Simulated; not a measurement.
## Rutile GeO₂: smallest direct gap on the k points sampled by level of theory

No measured value is used here.

| level (code) | value (eV) |
|---|---|
| LDA+SOC | 1.81 |
| PBE | 1.91 |
| r²SCAN | 2.63 |
| HSE06+SOC | 3.86 |
| r²SCAN0 | [?] |
| Hartree–Fock | [?] |
| G0W0@PBE | 4.07 |

Task: Fill in the missing entries.

Result: 
- r²SCAN0, value (eV): 5.11
- Hartree–Fock, value (eV): 13.74

Computed values are for a static lattice. Levels without +SOC have no spin–orbit coupling; where heavier elements are present it shifts gaps, mostly down, and can invert bands.  G0W0@PBE: filled d or f shells below the valence bands can shift G0W0 gaps through exchange with them, which wasn't tested here. Values are at the measured cell (atoms relaxed with PBEsol), except G0W0@PBE, which is at a slightly different published cell (a = 4.407 Å instead of 4.397 Å) with its published atomic positions. Cutoffs and k meshes differ between the levels. The program's density-functional and Hartree–Fock values are scalar-relativistic unless marked +SOC, with PAW data made under PBE.
